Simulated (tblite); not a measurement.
CH3F, charge -1, doublet, at the geometry of the source list (a state made from the parent by changing its charge; the spin is typed, not shown lowest); GFN1-xTB in tblite.

Input for tblite:
```
$ tblite run mol.xyz --method gfn1 --charge -1 --spin 1 --guess eeq --json tblite.json --no-restart

# file mol.xyz
5

C     -0.06860000     0.01030000     0.00720000
F      1.27240000    -0.19110000    -0.13290000
H     -0.32610000    -0.14440000     1.05580000
H     -0.29090000     1.03300000    -0.30030000
H     -0.58680000    -0.70780000    -0.62980000
```

It wrote (shortened):

```
xTB calculator
 | screened Coulomb repulsion
 | Coulomb electrostatics
 |  * isotropic Klopman-Ohno-Mataga-Nishimoto electrostatics
 |  * onsite third-order electrostatics
 | DFT-D3(BJ) dispersion correction

halogen bonding energy    0.0000000000000E+00 Eh
repulsion energy          5.6591830562433E-02 Eh
dispersion energy        -4.9619848026378E-04 Eh
number of electrons       1.5000000000000E+01 e
integral cutoff           1.9731147476801E+01 bohr

------------------------------------------------------------
  cycle        total energy    energy error   density error
------------------------------------------------------------
      1     -8.818630645289  -8.8747263E+00   4.5797204E-01
      2     -8.853005849491  -3.4375204E-02   2.5969095E-01
      3     -8.857980489341  -4.9746398E-03   1.1378567E-01
      4     -8.857306984556   6.7350478E-04   8.6390225E-02
      5     -8.861257885530  -3.9509010E-03   2.4364369E-02
      6     -8.861570557058  -3.1267153E-04   3.4837778E-03
      7     -8.861577172381  -6.6153222E-06   2.0412130E-04
      8     -8.861577195296  -2.2915353E-08   3.2052062E-05
      9     -8.861577195455  -1.5926283E-10   2.1598899E-05
     10     -8.861577195699  -2.4392222E-10   9.9623525E-07
------------------------------------------------------------

electronic energy        -8.9176728277812E+00 Eh
total energy             -8.8615771956990E+00 Eh

Post processing:
 | Mayer-Wiberg bond orders

[Info] JSON dump of results written to 'tblite.json'
```
